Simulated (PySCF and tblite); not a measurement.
Values are calculated unless marked as measured or tabulated.
Ring inversion: stationary points, barriers and rates

System: C₅H₈O, numbered as in [CH2:1]=[C:2]1[CH2:3][CH2:4][O:5][CH2:6]1.

Motion: inversion of the 5-membered ring (2–3–4–5–6). The path came from a restrained scan, a climbing-image band and a saddle search at GFN2-xTB; energies are PBE0/pcSseg-1 + D3(BJ), IEF-PCM tetrahydrofuran//GFN2-xTB, thermal terms GFN2-xTB. Rate constants are transition-state-theory values, counting equivalent paths, without tunnelling. (PySCF 2.14 with density fitting, tblite 0.8.)

| point | symmetry | E(GFN2) kcal/mol | E(DFT) kcal/mol | ZPE change kcal/mol | lowest mode cm⁻¹ | dipole D |
| --- | --- | --- | --- | --- | --- | --- |
| start (twist) | C1 | 0.0 | 0.0 | 0.00 | 87 | 1.69 |
| saddle (envelope) | C1 | 1.5 | 2.3 | -0.32 | 150i | 1.93 |
| end (twist) | C1 | 0.0 | 0.0 | 0.00 | 88 | 1.69 |

```json
{
 "Electronic barrier": "2.3 kcal/mol",
 "Barrier with zero-point energy": "1.9 kcal/mol",
 "ΔH‡ (298 K)": "1.6 kcal/mol",
 "ΔS‡ (298 K, symmetry apart)": "-1.7 cal/(mol K)",
 "Paths": "2 equivalent paths",
 "End point": "the same structure with atoms interchanged, or its mirror image",
 "Mean lifetime of the start against this motion at 298 K": "3 ps",
 "Cost": "30 s on 1 thread of Arm Neoverse V1, shared host (rough), peak memory 0.81 GiB, launched as `OMP_NUM_THREADS=1 python ens_run.py task.json out`"
}
```

```json
{"T/K": "200", "ΔG‡ kcal/mol": "2.0", "k s⁻¹": "5.5×10¹⁰"}
{"T/K": "250", "ΔG‡ kcal/mol": "2.1", "k s⁻¹": "1.6×10¹¹"}
{"T/K": "298", "ΔG‡ kcal/mol": "2.1", "k s⁻¹": "3.3×10¹¹"}
{"T/K": "350", "ΔG‡ kcal/mol": "2.3", "k s⁻¹": "5.6×10¹¹"}
{"T/K": "400", "ΔG‡ kcal/mol": "2.4", "k s⁻¹": "8.3×10¹¹"}
```

ΔG and ΔG‡ leave out symmetry numbers and mirror images; rates count paths: 2 out.
